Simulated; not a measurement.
**How the smallest direct gap on the k points sampled of tetragonal perovskite BaTiO3 (room-temperature form, which distorts further on cooling) moves with the method**

No measured value is used here.

```json
[
 {"level (code)": "LDA+SOC", "value (eV)": "2.09"},
 {"level (code)": "PBE+SOC", "value (eV)": "2.17"},
 {"level (code)": "r²SCAN+SOC", "value (eV)": "(withheld)"},
 {"level (code)": "r²SCAN0", "value (eV)": "4.66"},
 {"level (code)": "Hartree–Fock", "value (eV)": "12.34"}
]
```

Task: Fill in the missing entries.

Result: 
- r²SCAN+SOC, value (eV): 2.54

At these levels the smallest gap is indirect and lower: LDA+SOC 1.78, PBE+SOC 1.87, r²SCAN+SOC 2.22, r²SCAN0 4.34, Hartree–Fock 12.14 eV. Computed values are for a static lattice. Spin–orbit coupling is included only where a level's name says +SOC; with heavier elements it mostly lowers gaps and can invert bands.  All five levels use the same measured cell (a = 3.994 Å, c = 4.034 Å) and the same atomic positions, relaxed with PBEsol. Cutoffs and k meshes differ between the levels. The program's density-functional and Hartree–Fock values are scalar-relativistic unless marked +SOC, with PAW data made under PBE.
